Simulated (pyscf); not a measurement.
# Addition: acetylene (HC≡CH) + Br atom (Br•) -> •HC=CH–Br

Gas phase, doublet surface, charge 0. Bonds broken: none. Bonds formed: C1–Br5. Single points on ωB97X-D3(BJ)/def2-SVP structures (PySCF, gas phase). Correlated levels are frozen-core, on RHF or UHF. ΔMP2 is the change of the MP2 total energy from the triple- to the quadruple-zeta basis.

Transition state (Å):

```xyz
5

C      0.3970     0.5520     0.1626
C      0.0485     1.0953    -0.8864
H      0.7224     0.4931     1.1919
H     -0.2701     1.4202    -1.8641
Br     0.3362    -1.7851    -0.2935
```

One imaginary mode, 326i cm⁻¹; descent along it reached the two sides named, in the forms told below.

```tsv
bond	change	reactant side (Å)	saddle	product side
C1–Br5	forms	2.9	2.382	1.914
```

Electronic energies relative to the separated reactants (kcal/mol):

```tsv
level	barrier	reaction energy	reverse barrier
ωB97X-D3(BJ)/def2-TZVP	-4.4	-12.5	8.0
PBE/def2-TZVP	-11.0	-17.5	6.5
r²SCAN/def2-TZVP	-10.4	-18.8	8.3
B3LYP-D3(BJ)/def2-TZVP	-7.0	-11.8	4.8
PBE0-D3(BJ)/def2-TZVP	-8.3	-17.4	9.1
M06-2X/def2-TZVP	-1.1	-7.8	6.7
ωB97M-D3(BJ)/def2-TZVP	-1.8	-7.5	5.6
HF/def2-TZVP	7.4	-3.7	11.2
MP2/def2-QZVPP	7.7	-1.1	8.9
CCSD/def2-TZVPP	1.4	-6.9	8.2
CCSD(T)/def2-TZVPP	-0.4	-8.0	7.6
CCSD(T)/def2-TZVPP + ΔMP2(QZVPP)	-1.1	-8.5	7.5
```

With CCSD(T)/def2-TZVPP + ΔMP2(QZVPP) energies and thermal terms (ideal gas, 1 atm, RRHO with modes under 100 cm⁻¹ raised to 100, one conformer, R ln 2 for chiral ones without a mode under 150 cm⁻¹), in kcal/mol:

```
T (K)   ΔH‡   ΔG‡    ΔH     ΔG
-----  ----  ----  ----  -----
298    -2.2   3.6  -8.7   -2.5
600    -2.7   9.7  -9.0   +4.0
900    -3.3  16.0  -9.1  +10.5
1200   -3.8  22.6  -9.1  +17.0
```

On the reactant side the descent ends in what is likely a three-electron adduct, which functionals tend to overbind, 5.9 kcal/mol under the separated species and 1.5 kcal/mol under the saddle at ωB97X-D3(BJ)/def2-TZVP. At ωB97X-D3(BJ), M06-2X, ωB97M-D3(BJ), CCSD(T), CCSD(T) the saddle lies under the separated reactants, which points to a path from their complex (located at ωB97X-D3(BJ) alone). At PBE, r²SCAN, B3LYP-D3(BJ), PBE0-D3(BJ) this geometry lies under the reactants; that is no barrier but a single point on another level's saddle, and whether such a level has a saddle of its own, and where, was not tested. This is the saddle that the search found; another between the same sides may lie lower. The CCSD(T) − MP2 part came from the unnamed code, without density fitting, on the same reference. A UHF reference is spin-contaminated (<S²> up to 0.99), which harms MP2 most. The frozen core leaves the outer d or s,p core shells of the metals and heavy elements correlated in the MP2 and CC values, and def2-TZVPP describes them poorly, which can shift differences by a few kcal/mol. Left out: orbital degeneracy and the spin-orbit lowering of Br, which is large for Br, Se, Te and I. Elements up to Kr have no core potential and no relativistic terms here.
